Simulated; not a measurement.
Computed with B3LYP-D3(BJ)/def2-TZVP. No frequencies were computed at this level; a stability line speaks of the orbitals, not of the geometry.

Input:
```yaml
crystal:
  periodic: [false, false, false]
  atoms:
    - { symbol: C, position_ang: [1.298182, 0.263232, 0.458968] }
    - { symbol: C, position_ang: [0.000039, -0.000055, -0.000219] }
    - { symbol: C, position_ang: [-0.491774, -1.312875, 0.002975] }
    - { symbol: C, position_ang: [-0.806309, 1.049535, -0.462223] }
    - { symbol: H, position_ang: [1.690878, 1.262835, 0.464372] }
    - { symbol: H, position_ang: [1.929751, -0.528338, 0.816569] }
    - { symbol: H, position_ang: [0.111734, -2.128833, 0.353865] }
    - { symbol: H, position_ang: [-1.483887, -1.53275, -0.344358] }
    - { symbol: H, position_ang: [-0.445692, 2.061141, -0.47211] }
    - { symbol: H, position_ang: [-1.802921, 0.86611, -0.817839] }
basis:
  gaussian: { orbitals: def2-tzvp }
hamiltonian:
  xc: b3lyp
  dispersion: d3bj
relax:
  max_steps: 150
magnetization:
  spin_polarized: true
  initial_magnetization: 2
```

Output:

```
Functional definition: B3LYP
984 factors; their error is unknown
mean field evaluation 1: about -4236.1675 eV, gradient 4.1e1 eV
mean field evaluation 2: about -4233.1186 eV, gradient 4.7e1 eV
mean field evaluation 4: about -4244.6973 eV, gradient 2.9e0 eV
mean field evaluation 8: about -4244.7338 eV, gradient 9.8e-2 eV
mean field evaluation 16: about -4244.7185 eV, gradient 5.5e-5 eV
mean field -4244.71853710 eV, -155.9905290650 hartree, gradient 1.6e-5 eV, S^2 2.031581; 0 other end points of the search recorded, 0 dependent functions left out
reference -4244.71878385 eV, -155.9905381329 hartree; 16, 14 occupied and 144, 146 virtual orbitals, 984 factors
relax step   1: F+E_penalty+E_count = -4245.03017906 eV  Δ(F+E_penalty+E_count) = +0.000e0 eV  max|allowed force component| = 2.388e-1 eV/Å  Δτ_max = 0.0000 Å  (30 SCF iters, accepted)
these checks for a lower state are left out or cut short: starts, cluster_reference, orbital_swaps, neighbouring_geometries, increment
984 factors; their error is unknown
mean field -4244.72791713 eV, -155.9908737745 hartree, gradient 2.6e-5 eV, S^2 2.032358; 0 other end points of the search recorded, 0 dependent functions left out
reference -4244.72816443 eV, -155.9908828628 hartree; 16, 14 occupied and 144, 146 virtual orbitals, 984 factors
relax step   2: F+E_penalty+E_count = -4245.03868032 eV  Δ(F+E_penalty+E_count) = -8.501e-3 eV  max|allowed force component| = 6.213e-2 eV/Å  Δτ_max = 0.0093 Å  (33 SCF iters, accepted)
these checks for a lower state are left out or cut short: starts, cluster_reference, orbital_swaps, neighbouring_geometries, increment
984 factors; their error is unknown
mean field evaluation 32: about -4244.7289 eV, gradient 2.6e-5 eV
mean field -4244.72886799 eV, -155.9909087181 hartree, gradient 2.6e-5 eV, S^2 2.032646; 0 other end points of the search recorded, 0 dependent functions left out
reference -4244.72911551 eV, -155.9909178141 hartree; 16, 14 occupied and 144, 146 virtual orbitals, 984 factors
relax step   3: F+E_penalty+E_count = -4245.03932289 eV  Δ(F+E_penalty+E_count) = -6.426e-4 eV  max|allowed force component| = 2.006e-4 eV/Å  Δτ_max = 0.0033 Å  (34 SCF iters, accepted)
984 factors; their error is unknown
mean field -4244.72886799 eV, -155.9909087181 hartree, gradient 2.6e-5 eV, S^2 2.032646; 1 other end points of the search recorded, 0 dependent functions left out
reference -4244.72911551 eV, -155.9909178141 hartree; 16, 14 occupied and 144, 146 virtual orbitals, 984 factors
Total energy: -4245.03957041 eV, -156.0023268214 hartree
Atom 0 at     1.304923     0.264658     0.461541 Å, force    -0.000094    -0.000001    -0.000052 eV/Å
Atom 1 at    -0.000014    -0.000003     0.000004 Å, force    -0.000071    -0.000045    -0.000025 eV/Å
Atom 2 at    -0.494432    -1.319649     0.003231 Å, force     0.000077    -0.000028     0.000041 eV/Å
Atom 3 at    -0.810510     1.054990    -0.464759 Å, force     0.000030     0.000014    -0.000074 eV/Å
Atom 4 at     1.700711     1.270463     0.466110 Å, force    -0.000201    -0.000006     0.000124 eV/Å
Atom 5 at     1.940508    -0.531973     0.821709 Å, force    -0.000071    -0.000089    -0.000147 eV/Å
Atom 6 at     0.113053    -2.141066     0.356155 Å, force     0.000049     0.000136    -0.000052 eV/Å
Atom 7 at    -1.492639    -1.541240    -0.347197 Å, force     0.000061     0.000198     0.000151 eV/Å
Atom 8 at    -0.447857     2.073177    -0.474465 Å, force     0.000087    -0.000055     0.000023 eV/Å
Atom 9 at    -1.813743     0.870645    -0.822330 Å, force     0.000133    -0.000123     0.000010 eV/Å
Dipole moment:     0.000006    -0.000001    -0.000008 e Å
```

Cost: very roughly 20 core-seconds.
